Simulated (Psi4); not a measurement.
# PBE/pcseg-1 (sweep point 2) run of C2H4N+ (SMILES CC#[NH+])

Aim: the vertical electron affinity of C2H4N+ at PBE/pcseg-1 (sweep point 2), from 2 runs. The job is set up through a Python script.

Program for the calculation: Psi4 1.11.

## (1) The structure to begin with

C2H4N+ has 7 atoms, charge +1, and is taken as a singlet. SMILES: `CC#[NH+]`. The coordinates come from a GFN2-xTB relaxation.

Bond lengths: C1–C2 1.386 Å, C2–N3 1.148 Å, C1–H4 1.095 Å, C1–H5 1.095 Å, C1–H6 1.095 Å, N3–H7 1.002 Å. Angles: C1–C2–N3 179.8°, C2–C1–H4 110.0°, C2–C1–H5 110.2°, C2–C1–H6 110.2°, C2–N3–H7 179.6°, H4–C1–H5 108.8°, H4–C1–H6 108.8°, H5–C1–H6 108.8°.

## (2) The energy at PBE/pcseg-1 (sweep point 2)

File c2h4n.py:

```python
import psi4

psi4.set_memory(1600000000)
psi4.set_num_threads(1)
psi4.core.set_output_file('psi4.out', False)

mol = psi4.geometry("""
1 1
C     -0.685640     0.519420    -0.277750
C      0.367920    -0.273690     0.149730
N      1.239250    -0.933880     0.500800
H     -1.494910    -0.109310    -0.664790
H     -0.352000     1.194970    -1.072680
H     -1.070300     1.117170     0.555560
H      1.995680    -1.514690     0.809120
symmetry c1
""")

options = {'basis': 'pcseg-1', 'puream': True, 'scf_type': 'pk', 'dft_radial_points': 99, 'dft_spherical_points': 590}
psi4.set_options(options)

e, wfn = psi4.energy('pbe', return_wfn=True)
print(f'total energy {e:.8f} hartree = {e * 27.211386:.5f} eV')
for k, v in sorted(psi4.core.scalar_variables().items()):
    print(f'{k:45s} {v:18.10f}')
```

The run is started by

```bash
$ python c2h4n.py
```

psi4.out:

```text
[...]
  Running in c1 symmetry.
[...]
  Nuclear repulsion =   66.184252515091089
[...]
  Multiplicity = 1
[...]
  Nalpha       = 11
  Nbeta        = 11
[...]
    Number of basis functions: 62
[...]
   @RKS iter   1:  -132.60494127964955    1.16818e-01   1.17681e-02 DIIS/ADIIS
[...]
   @RKS iter   8:  -132.86570229015183   -1.92562e-07   8.87413e-07 DIIS
[...]
    Orbital Energies [Eh]
    ---------------------
    Doubly Occupied:
       1A    -14.307046     2A    -10.255294     3A    -10.151482
       4A     -1.157441     5A     -0.968917     6A     -0.855837
       7A     -0.698270     8A     -0.663946     9A     -0.663889
      10A     -0.582195    11A     -0.582177
[...]
  @RKS Final Energy:  -132.86570229015183
   => Energetics <=
    Nuclear Repulsion Energy =             66.1842525150910888
    One-Electron Energy =                -302.9158151945343889
    Two-Electron Energy =                 122.6105854549650758
    DFT Exchange-Correlation Energy =     -18.7447250656735989
    Empirical Dispersion Energy =           0.0000000000000000
    VV10 Nonlocal Energy =                  0.0000000000000000
    Total Energy =                       -132.8657022901518303
[...]
 Multipole Moments:
 ------------------------------------------------------------------------------------
     Multipole            Electronic (a.u.)      Nuclear  (a.u.)        Total (a.u.)
 ------------------------------------------------------------------------------------
 L = 1.  Multiply by 2.5417464519 to convert [e a0] to [Debye]
 Dipole X            :          2.1106788           -1.9917418            0.1189371
 Dipole Y            :         -1.5860736            1.4888568           -0.0972168
 Dipole Z            :          0.8554367           -0.8056220            0.0498147
 Magnitude           :                                                    0.1614888
[...]
```

The script printed:

```text
total energy -132.86570229 hartree = -3615.45991 eV
CURRENT ENERGY                                   -132.8657022902
CURRENT REFERENCE ENERGY                         -132.8657022902
DD SOLVATION ENERGY                                 0.0000000000
DFT FUNCTIONAL TOTAL ENERGY                      -132.8657022902
DFT TOTAL ENERGY                                 -132.8657022902
DFT VV10 ENERGY                                     0.0000000000
DFT XC ENERGY                                     -18.7447250657
GRID ELECTRONS ALPHA                               10.9999999626
GRID ELECTRONS BETA                                10.9999999626
GRID ELECTRONS TOTAL                               21.9999999252
NUCLEAR REPULSION ENERGY                           66.1842525151
ONE-ELECTRON ENERGY                              -302.9158151945
PCM POLARIZATION ENERGY                             0.0000000000
PE ENERGY                                           0.0000000000
SCF ITERATION ENERGY                             -132.8657022902
SCF ITERATIONS                                      8.0000000000
SCF TOTAL ENERGY                                 -132.8657022902
TWO-ELECTRON ENERGY                               122.6105854550
XC GRID RADIAL POINTS                              99.0000000000
XC GRID SPHERICAL POINTS                          590.0000000000
XC GRID TOTAL POINTS                           389036.0000000000
```

Run time: 8.7 s. Hardware: 1 thread of Intel Xeon Platinum 8488C (Sapphire Rapids), shared host; peak memory 0.87 GiB.

## (3) Doublet neutral C2H4N at the same level

File run.py:

```python
import psi4

psi4.set_memory(1600000000)
psi4.set_num_threads(1)
psi4.core.set_output_file('run.log', False)

geom = psi4.geometry("""
0 2
C     -0.685640     0.519420    -0.277750
C      0.367920    -0.273690     0.149730
N      1.239250    -0.933880     0.500800
H     -1.494910    -0.109310    -0.664790
H     -0.352000     1.194970    -1.072680
H     -1.070300     1.117170     0.555560
H      1.995680    -1.514690     0.809120
symmetry c1
""")

psi4.set_options({
    'reference': 'uks',
    'puream': True,
    'scf_type': 'pk',
    'dft_radial_points': 99,
    'dft_spherical_points': 590,
    'maxiter': 150,
})

result, w = psi4.energy("pbe/pcseg-1", return_wfn=True)
print(f'pbe/pcseg-1 energy: {result:.10f} Eh')
```

The run is started by

```bash
$ python run.py
```

run.log:

```text
[...]
  Running in c1 symmetry.
[...]
  Nuclear repulsion =   66.184252515091089
[...]
  Multiplicity = 2
[...]
  Nalpha       = 12
  Nbeta        = 11
[...]
    Number of basis functions: 62
[...]
   @UKS iter   1:  -132.56223210033664    1.59527e-01   1.48181e-02 ADIIS/DIIS
[...]
   @UKS iter  16:  -133.01903725616603   -1.35207e-08   3.73189e-07 DIIS
[...]
   @S^2 Observed:                7.519749373E-01
[...]
    Orbital Energies [Eh]
    ---------------------
    Alpha Occupied:
       1A    -13.976191     2A     -9.898118     3A     -9.897018
       4A     -0.843706     5A     -0.690590     6A     -0.562633
       7A     -0.427665     8A     -0.396149     9A     -0.392488
      10A     -0.301331    11A     -0.299590    12A     -0.016594
    Alpha Virtual:
      13A     -0.009681    14A      0.025649    15A      0.044578
      16A      0.103584    17A      0.104565    18A      0.186099
      19A      0.208938    20A      0.328538    21A      0.406746
      22A      0.410006    23A      0.461588    24A      0.462665
      25A      0.546320    26A      0.566099    27A      0.568011
[...]
  @UKS Final Energy:  -133.01903725616603
   => Energetics <=
    Nuclear Repulsion Energy =             66.1842525150910888
    One-Electron Energy =                -309.4703391474059799
    Two-Electron Energy =                 129.3611895944612797
    DFT Exchange-Correlation Energy =     -19.0941402183124183
    Empirical Dispersion Energy =           0.0000000000000000
    VV10 Nonlocal Energy =                  0.0000000000000000
    Total Energy =                       -133.0190372561660297
[...]
 Multipole Moments:
 ------------------------------------------------------------------------------------
     Multipole            Electronic (a.u.)      Nuclear  (a.u.)        Total (a.u.)
 ------------------------------------------------------------------------------------
 L = 1.  Multiply by 2.5417464519 to convert [e a0] to [Debye]
 Dipole X            :          2.1818394           -1.9917418            0.1900977
 Dipole Y            :         -1.7881310            1.4888568           -0.2992742
 Dipole Z            :          0.8927517           -0.8056220            0.0871297
 Magnitude           :                                                    0.3650942
[...]
```

Standard output:

```text
pbe/pcseg-1 energy: -133.0190372562 Eh
```

It took 19 s on 1 thread of Intel Xeon Platinum 8488C (Sapphire Rapids), shared host; peak memory 0.87 GiB.

## (4) Summary of results

At PBE/pcseg-1 (sweep point 2):

```
                                                 quantity          value
                             singlet C2H4N+: total energy  -132.86570 Eh
                              singlet C2H4N+: HOMO energy      -15.84 eV
                              singlet C2H4N+: LUMO energy       -7.98 eV
                            singlet C2H4N+: HOMO–LUMO gap        7.87 eV
                      doublet neutral C2H4N: total energy  -133.01904 Eh
                     doublet neutral C2H4N: dipole moment         0.93 D
doublet neutral C2H4N: HOMO energy (highest over α and β)       -0.45 eV
 doublet neutral C2H4N: LUMO energy (lowest over α and β)       -0.26 eV
                              doublet neutral C2H4N: ⟨S²⟩          0.752
      vertical electron affinity (to the doublet neutral)       4.172 eV
```

**Reading.** At fixed nuclei the extra electron is bound by 4.17 eV (96 kcal/mol).
